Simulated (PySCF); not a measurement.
**Static response to an electric field**

Compound: chloroketene, C2HClO.
Geometry (GFN2-xTB, Å), atoms numbered from 1 in this order:
```xyz
5
C2HClO angstrom
O      1.9798   -0.3265   -0.0036
C      0.8483   -0.0711   -0.0033
C     -0.4144    0.2218   -0.0013
Cl    -1.6129   -1.0480   -0.0110
H     -0.7922    1.2266    0.0021
```

Level: PBE0/def2-SVPD (PySCF), static field, nuclei fixed, core orbitals frozen in the response. The polarisability tensor in these axes (au):

```
x   58.58  2.72  0.03
y    2.72 34.66  0.04
z    0.03  0.04 28.92
```

What are the eigenvalues, a third of the trace, and Δα (Δα² = ½Σ(αi − αj)² over the three pairs)?

Principal values 28.92, 34.35 and 58.89 au; mean 40.72 au = 6.03 Å³ = 6.71 × 10⁻⁴⁰ C²·m²/J; Δα = 27.65 au (68 % of the mean).

What is the dipole moment, and where does it point?

(-0.42, 1.26, 0.00) D, 1.32 D in size, pointing from the negative to the positive side. Measured along this direction, the outermost atoms are O1 at the negative end and H5 at the positive end.

Directions of the eigenvectors, and the extent of the frame along each?

Largest value along (0.99, 0.11, 0.00), where the nuclei span 3.65 Å; middle along (-0.11, 0.99, 0.01), 2.17 Å; least along (0.00, -0.01, 1.00), 0.00 Å. The response follows the extents in order.

Find the Langevin capture rate constant for O2+ (31.990 u) meeting this molecule (75.972 u), k = 2.342 × 10⁻⁹ cm³/s × √(α in Å³ / reduced mass in u).

The reduced mass is 22.51 u, so k = 1.21 × 10⁻⁹ cm³/s. The formula leaves out the permanent dipole, which adds to the capture rate.

Sum over states: ᾱ = Σ f/ω², ω in Eh. What share falls to these 8 lowest TDDFT singlets (eV, f)? 2.85, 0.0000; 5.70, 0.0035; 6.10, 0.0024; 6.54, 0.0006; 7.11, 0.0002; 7.42, 0.0925; 7.66, 0.0001; 8.03, 0.0154.

They add up to 1.57 au, 3.8 % of the 40.72 au; the largest single term is 1.24 au, from the state at 7.42 eV. Terms in order: 0.00, 0.08, 0.05, 0.01, 0.00, 1.24, 0.00, 0.18 au. Higher excitations give the rest. The strengths listed sum to 0.115.

Refractivity n − 1 of an ideal gas of it at 350 K and 1 atm, from the electronic α?

N = p/kT = 2.0968 × 10¹⁹ cm⁻³, so n − 1 = 2π × N × 6.03 × 10⁻²⁴ cm³ = 795 × 10⁻⁶ at long wavelengths, for an ideal gas.

What molar refraction does this α imply?

Lorentz–Lorenz: R = (4π/3)N_A α = 2.5225 cm³/(mol·Å³) × 6.03 Å³ = 15.2 cm³/mol, in the limit of long wavelengths.

Geometry: GFN2-xTB; no solvent, vibrations or thermal averaging.

These values come from a run that also computed excited states. The run took 4.2 s wall on one thread of an Arm Neoverse V1, on a shared host.
